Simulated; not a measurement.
The input, for the program:

```yaml
crystal:
  periodic: [false, false, false]
  atoms:
    - {symbol: Ge, position_ang: [0.000000, 0.000000, 0.000000]}
    - {symbol: Cl, position_ang: [0.000000, 0.000000, 2.120600]}
basis:
  gaussian: {orbitals: cc-pVDZ}
total_charge: 1
magnetization: {spin_polarized: true, initial_magnetization: 2}
hamiltonian: {xc: {name: wB97M-V}}
output: {orbitals: {seedname: orbitals}}
```

```sh
$ dft run in.yaml --threads 1 --pin off --events-out ev --progress --plain --max-ram 4096MiB --backend cpu
```

Output:

```
  # Of w^i u^j: cxij and so on, Table III.
  gx(w, u) = 1 - cx + cx01*u + cx10*w
  gss(w, u) = css00 + css04*u^4 + css10*w + css20*w^2 + css43*w^4*u^3
  gos(w, u) = cos00 + cos10*w + (cos20 + cos21*u)*w^2 + (cos60 + cos61*u)*w^6
      + integral(e_c_pw_mod_opposite_spin*gos(b97_w_opposite, b97_u_opposite)) + vv10(b, c)
523 factors; integrals over basis functions are off by at most 7.6e-4 eV
121 factors; integrals over basis functions are off by at most 2.6e-5 eV
mean field evaluation 1: about -69021.5759 eV, gradient 2.2e1 eV
mean field evaluation 2: about -69021.5545 eV, gradient 2.4e1 eV
mean field evaluation 4: about -69025.0555 eV, gradient 5.5e-1 eV
mean field evaluation 8: about -69025.0716 eV, gradient 1.3e-2 eV
mean field evaluation 16: about -69025.0716 eV, gradient 2.3e-5 eV
mean field -69025.07157288 eV, -2536.6245934294 hartree, gradient 2.3e-5 eV, S^2 2.006999; 2 other end points of the search recorded, 0 dependent functions left out
reference -69025.07159953 eV, -2536.6245944088 hartree; 25, 23 occupied and 20, 22 virtual orbitals, 523 factors
Total energy: -69025.07159953 eV, -2536.6245944088 hartree
```

Ran on 1 thread of AMD EPYC 7R13, shared host: 5.5 s wall, 0.23 GiB peak host memory.
